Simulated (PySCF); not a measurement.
Gas-phase reaction: AlCH3 + C4H8 (1-butene) → AlH(CH3)2 + C3H4 (propyne)

Method: PySCF energies plus ideal-gas RRHO corrections (1 bar). † marks an energy on the PBE0/def2-TZVP geometry and frequencies; other levels use their own. MP2 and CCSD(T) freeze the core. 6-31G* has spherical d functions here. All species are closed-shell singlets. AlCH3, AlH(CH3)2: computed as isolated molecules; such fragments, hydroxides, amides, oligomers or adducts are transient or little studied in the gas. MP2 isn't extrapolated to the basis-set limit. CCSD(T) isn't extrapolated to the basis-set limit.

| level | ΔH°(298 K), kJ |
|---|---|
| BLYP/def2-TZVP† | -1 |
| CCSD(T)/def2-SVP† | ___ |
| HF/6-31G* | ___ |
| HF/def2-TZVP† | 5 |
| MP2/def2-SVP† | ___ |
| PBE/def2-SVP | 27 |
| PBE0/def2-QZVP† | ___ |
| r2SCAN/def2-TZVP† | -3 |
| LDA/def2-TZVP† | 35 |

Question: Fill in the missing entries.

Answer: 
- CCSD(T)/def2-SVP†, ΔH°(298 K), kJ: 32
- HF/6-31G*, ΔH°(298 K), kJ: 22
- MP2/def2-SVP†, ΔH°(298 K), kJ: 8
- PBE0/def2-QZVP†, ΔH°(298 K), kJ: 17
